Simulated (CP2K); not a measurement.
# BH3O2 (SMILES OBO): B3LYP/6-31G(d) (spherical functions)

What is the vertical ionisation energy of BH3O2 at B3LYP/6-31G* (spherical functions)? 

The calculation is run with CP2K 2026.2.

1 further run of the same task is left out (set aside as unsound or not needed).

### 1 Starting point

BH3O2: 6 atoms, total charge 0, spin state singlet. SMILES: `OBO`. The coordinates come from a PBE0-D4/def2-TZVP relaxation. This is one conformer, not always the lowest.

Bond lengths: O1–B2 1.356 Å, B2–O3 1.356 Å, O1–H4 0.958 Å, B2–H5 1.204 Å, O3–H6 0.958 Å. Angles: O1–B2–O3 116.8°, O1–B2–H5 121.6°, O3–B2–H5 121.6°, B2–O1–H4 112.7°, B2–O3–H6 112.7°.

### 2 A single-point energy at B3LYP/6-31G(d) (spherical functions)

gas.inp

```
&GLOBAL
    PROJECT_NAME gas
    RUN_TYPE ENERGY
    PRINT_LEVEL MEDIUM
&END GLOBAL

&FORCE_EVAL
    METHOD QS
    &DFT
        BASIS_SET_FILE_NAME ./6_31gs.basis
        POTENTIAL_FILE_NAME POTENTIAL
        &QS
            METHOD GAPW
            EPS_DEFAULT 1.0E-10
        &END QS
        &MGRID
            CUTOFF 280
            REL_CUTOFF 50
            NGRIDS 4
        &END MGRID
        &POISSON
            PERIODIC NONE
            POISSON_SOLVER MULTIPOLE
        &END POISSON
        &SCF
            SCF_GUESS ATOMIC
            EPS_SCF 1.0E-07
            MAX_SCF 80
            ADDED_MOS 3
            &DIAGONALIZATION
                ALGORITHM STANDARD
            &END DIAGONALIZATION
            &MIXING
                METHOD DIRECT_P_MIXING
                ALPHA 0.4
            &END MIXING
        &END SCF
        &XC
            &XC_FUNCTIONAL
                &HYB_GGA_XC_B3LYP
                &END HYB_GGA_XC_B3LYP
            &END XC_FUNCTIONAL
            &HF
                FRACTION 0.2
                &SCREENING
                    EPS_SCHWARZ 1.0E-10
                &END SCREENING
                &MEMORY
                    MAX_MEMORY 1050
                &END MEMORY
            &END HF
        &END XC
        &PRINT
            &MOMENTS
                PERIODIC F
                REFERENCE COM
                MAX_MOMENT 1
            &END MOMENTS
            &MO ON
                ENERGIES T
                OCCUPATION_NUMBERS T
                NDIGITS 6
                &EACH
                    QS_SCF 0
                &END EACH
                ADD_LAST NUMERIC
            &END MO
            &LOWDIN ON
            &END LOWDIN
            &HIRSHFELD OFF
            &END HIRSHFELD
        &END PRINT
    &END DFT
    &SUBSYS
        &CELL
            ABC 9.9 8.1 9.4
            PERIODIC NONE
        &END CELL
        &COORD
            O     -1.176200    -0.524500    -0.251800
            B      0.049500     0.028100    -0.072900
            O      0.580600    -0.053800     1.172500
            H     -1.494700    -0.433500    -1.150600
            H      0.637800     0.565600    -0.976100
            H      1.445200     0.354100     1.232800
        &END COORD
        &TOPOLOGY
            &CENTER_COORDINATES
            &END CENTER_COORDINATES
        &END TOPOLOGY
        &KIND O
            BASIS_SET 6-31Gs
            POTENTIAL ALL
            LEBEDEV_GRID 194
            RADIAL_GRID 100
        &END KIND
        &KIND B
            BASIS_SET 6-31Gs
            POTENTIAL ALL
            LEBEDEV_GRID 194
            RADIAL_GRID 100
        &END KIND
        &KIND H
            BASIS_SET 6-31Gs
            POTENTIAL ALL
            LEBEDEV_GRID 194
            RADIAL_GRID 100
        &END KIND
    &END SUBSYS
&END FORCE_EVAL
```

Run with:

```sh
OMP_NUM_THREADS=1 cp2k.psmp -i gas.inp > gas.out 2>&1
```

Log:

```text
CP2K| version string:                                       CP2K version 2026.2
[...]
 GLOBAL| Method name                                                        CP2K
[...]
 GLOBAL| Run type                                                         ENERGY
[...]
 DFT| Spin restricted Kohn-Sham (RKS) calculation                            RKS
 DFT| Multiplicity                                                             1
[...]
 DFT| Charge                                                                   0
[...]
 FUNCTIONAL| HYB_GGA_XC_B3LYP:
[...]
 QS| Method:                                                                GAPW
[...]
 QS| Density cutoff [a.u.]:                                                140.0
[...]
 QS| Relative density cutoff [a.u.]:                                        25.0
[...]
                             - Atoms:                                          6
[...]
                             - Spherical basis functions:                     48
[...]
 Number of electrons:                                                         24
[...]
     1 P_Mix/Diag. 0.40E+00    1.8     0.80945594      -177.5525202749 -1.78E+02
[...]
    14 DIIS/Diag.  0.38E-07    0.9     0.00000001      -177.1892087228 -3.69E-13
  *** SCF run converged in    14 steps ***
[...]
  Overlap energy of the core charge distribution:               0.00001331476039
  Self energy of the core charge distribution:               -166.30400014115216
  Core Hamiltonian energy:                                    -17.50806567477010
  Hartree energy:                                              50.55816021597305
  Exchange-correlation energy:                                 -7.71641221269146
  Hartree-Fock Exchange energy:                                -4.30230536690343
[...]
                     Mulliken Population Analysis
 #  Atom  Element  Kind  Atomic population                           Net charge
       1     O        1          8.537665                             -0.537665
       2     B        2          4.657777                              0.342223
       3     O        1          8.537622                             -0.537622
       4     H        3          0.586086                              0.413914
       5     H        3          1.094749                             -0.094749
       6     H        3          0.586101                              0.413899
 # Total charge                             24.000000                  0.000000
[...]
  Dipole moment [Debye]
    X=  0.1086261E+01 Y=  0.9990784E+00 Z= -0.1672135E+01  Total=      2.2302818
 ENERGY| Total FORCE_EVAL ( QS ) energy [hartree]           -177.189208722814328
[...]
```

It took 14 s on 1 thread of Arm Neoverse V1, shared host; peak memory 0.44 GiB.

### 3 The doublet cation at the same level

job.inp

```
&GLOBAL
   PROJECT_NAME job
   RUN_TYPE ENERGY
   PRINT_LEVEL MEDIUM
&END GLOBAL
&FORCE_EVAL
   METHOD Quickstep
   &DFT
      BASIS_SET_FILE_NAME ./6_31gs.basis
      POTENTIAL_FILE_NAME POTENTIAL
      CHARGE 1
      MULTIPLICITY 2
      UNRESTRICTED_KOHN_SHAM T
      &QS
         METHOD GAPW
         EPS_DEFAULT 1.0E-10
      &END QS
      &MGRID
         CUTOFF 280
         REL_CUTOFF 50
         NGRIDS 4
      &END MGRID
      &POISSON
         PERIODIC NONE
         POISSON_SOLVER MULTIPOLE
      &END POISSON
      &SCF
         SCF_GUESS ATOMIC
         EPS_SCF 1.0E-06
         MAX_SCF 60
         ADDED_MOS 3
         &DIAGONALIZATION
            ALGORITHM STANDARD
         &END DIAGONALIZATION
         &MIXING
            METHOD DIRECT_P_MIXING
            ALPHA 0.4
         &END MIXING
      &END SCF
      &XC
         &XC_FUNCTIONAL
            &HYB_GGA_XC_B3LYP
            &END HYB_GGA_XC_B3LYP
         &END XC_FUNCTIONAL
         &HF
            FRACTION 0.2
            &SCREENING
               EPS_SCHWARZ 1.0E-10
            &END SCREENING
            &MEMORY
               MAX_MEMORY 1050
            &END MEMORY
         &END HF
      &END XC
      &PRINT
         &MOMENTS
            PERIODIC F
            REFERENCE COM
            MAX_MOMENT 1
         &END MOMENTS
         &MO ON
            ENERGIES T
            OCCUPATION_NUMBERS T
            NDIGITS 6
            &EACH
               QS_SCF 0
            &END EACH
            ADD_LAST NUMERIC
         &END MO
         &LOWDIN ON
         &END LOWDIN
         &HIRSHFELD OFF
         &END HIRSHFELD
      &END PRINT
   &END DFT
   &SUBSYS
      &CELL
         ABC 9.9 8.1 9.4
         PERIODIC NONE
      &END CELL
      &COORD
         O     -1.176200    -0.524500    -0.251800
         B      0.049500     0.028100    -0.072900
         O      0.580600    -0.053800     1.172500
         H     -1.494700    -0.433500    -1.150600
         H      0.637800     0.565600    -0.976100
         H      1.445200     0.354100     1.232800
      &END COORD
      &TOPOLOGY
         &CENTER_COORDINATES
         &END CENTER_COORDINATES
      &END TOPOLOGY
      &KIND O
         BASIS_SET 6-31Gs
         POTENTIAL ALL
         LEBEDEV_GRID 194
         RADIAL_GRID 100
      &END KIND
      &KIND B
         BASIS_SET 6-31Gs
         POTENTIAL ALL
         LEBEDEV_GRID 194
         RADIAL_GRID 100
      &END KIND
      &KIND H
         BASIS_SET 6-31Gs
         POTENTIAL ALL
         LEBEDEV_GRID 194
         RADIAL_GRID 100
      &END KIND
   &END SUBSYS
&END FORCE_EVAL
```

Run with:

```sh
OMP_NUM_THREADS=1 cp2k.psmp -i job.inp > job.out 2>&1
```

Log:

```text
CP2K| version string:                                       CP2K version 2026.2
[...]
 GLOBAL| Method name                                                        CP2K
[...]
 GLOBAL| Run type                                                         ENERGY
[...]
 DFT| Spin unrestricted (spin-polarized) Kohn-Sham calculation               UKS
 DFT| Multiplicity                                                             2
[...]
 DFT| Charge                                                                   1
[...]
 FUNCTIONAL| HYB_GGA_XC_B3LYP:
[...]
 QS| Method:                                                                GAPW
[...]
 QS| Density cutoff [a.u.]:                                                140.0
[...]
 QS| Relative density cutoff [a.u.]:                                        25.0
[...]
                             - Atoms:                                          6
[...]
                             - Spherical basis functions:                     48
[...]
 Number of electrons:                                                         12
[...]
     1 P_Mix/Diag. 0.40E+00    2.5     0.39908063      -172.9757097824 -1.73E+02
[...]
    41 DIIS/Diag.  0.33E-06    1.5     0.00000078      -176.7605466374 -8.67E-10
  *** SCF run converged in    41 steps ***
[...]
  Overlap energy of the core charge distribution:               0.00001331476039
  Self energy of the core charge distribution:               -166.30400014115216
  Core Hamiltonian energy:                                    -17.93641341738493
  Hartree energy:                                              51.01856570274249
  Exchange-correlation energy:                                 -7.39731929739345
  Hartree-Fock Exchange energy:                                -4.22433711279053
[...]
  Ideal and single determinant S**2 :                    0.750000       0.768825
[...]
                     Mulliken Population Analysis
 #  Atom  Element  Kind  Atomic population (alpha,beta) Net charge  Spin moment
       1     O        1         4.412114     3.833555    -0.245668     0.578559
       2     B        2         2.249213     2.377786     0.373000    -0.128573
       3     O        1         4.411869     3.833480    -0.245349     0.578389
       4     H        3         0.232269     0.247573     0.520158    -0.015303
       5     H        3         0.462154     0.459998     0.077848     0.002156
       6     H        3         0.232381     0.247609     0.520010    -0.015228
 # Total charge and spin       12.000000    11.000000     1.000000     1.000000
[...]
  Dipole moment [Debye]
    X=  0.1245642E+01 Y=  0.1139279E+01 Z= -0.1914264E+01  Total=      2.5522516
 ENERGY| Total FORCE_EVAL ( QS ) energy [hartree]           -176.760546637424284
[...]
```

It took 65 s on 1 thread of Arm Neoverse V1, shared host; peak memory 0.53 GiB.

### 4 Results

At B3LYP/6-31G* (spherical functions):

| quantity | value |
| --- | --- |
| singlet BH3O2: total energy | -177.18921 Eh |
| singlet BH3O2: dipole moment | 2.23 D |
| singlet BH3O2: HOMO energy | -8.52 eV |
| singlet BH3O2: LUMO energy | 1.46 eV |
| singlet BH3O2: HOMO–LUMO gap | 9.98 eV |
| doublet cation: total energy | -176.76055 Eh |
| doublet cation: HOMO energy (highest over α and β) | -16.49 eV |
| doublet cation: LUMO energy (lowest over α and β) | -14.82 eV |
| doublet cation: ⟨S²⟩ | 0.769 |
| vertical ionisation energy (to the doublet cation) | 11.664 eV |

In words: Removing an electron at fixed nuclei costs 11.66 eV (269 kcal/mol). The negative HOMO energy of the first species, 8.52 eV, lies 3.14 eV below that difference.
